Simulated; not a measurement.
The input, for the program:

```yaml
crystal:
  periodic: [false, false, false]
  atoms:
    - {symbol: S, position_ang: [0.000000, -0.399526, 1.621692]}
    - {symbol: P, position_ang: [0.000000, 0.793617, -0.099452]}
    - {symbol: S, position_ang: [0.000000, -0.387621, -1.602981]}
    - {symbol: H, position_ang: [0.000000, 0.653370, 2.460901]}
basis:
  gaussian: {orbitals: cc-pVDZ}
magnetization: {spin_polarized: true, initial_magnetization: 0}
hamiltonian: {xc: hf}
scf: {lower_state_search: light}
multiplicity: 3
output: {orbitals: {seedname: orbitals}}
```

```sh
$ dft run in.yaml --threads 1 --pin off --events-out ev --progress --plain --max-ram 2393MiB
```

Q: One thing in this input was set wrong on purpose, beside settings that are merely unusual. What is the gravest fault, and what does the program do?

A: Unknown input key. How the run ends: refused.
```
Error: YAML parse error: error: line 13 column 1: unknown field `multiplicity`, expected one of crystal, accuracy, basis, kpoints, hamiltonian, magnetization, projection, total_charge, correlation, batch, efield, external_charges, scf, relax, neb, saddle, md, ramp, phonons, dielectric, real_time, elastic, magnetic_configurations, gw, evaluate, workflow, output, checkpoint, execution
  --> <input>:13:1
   |
11 | hamiltonian: {xc: hf}
12 | scf: {lower_state_search: light}
13 | multiplicity: 3
   | ^ unknown field `multiplicity`, expected one of crystal, accuracy, basis, kpoints, hamiltonian, magnetization, projection, total_charge, correlation, batch, efield, external_charges, scf, relax, neb, saddle, md, ramp, phonons, dielectric, real_time, elastic, magnetic_configurations, gw, evaluate, workflow, output, checkpoint, execution
14 | output: {orbitals: {seedname: orbitals}}
   |
```

Run time: the run behind this (4 atoms in its input) lasted 0.03 s of wall time on one thread of Arm Neoverse V2. The host was shared with other jobs. The program was a development build.
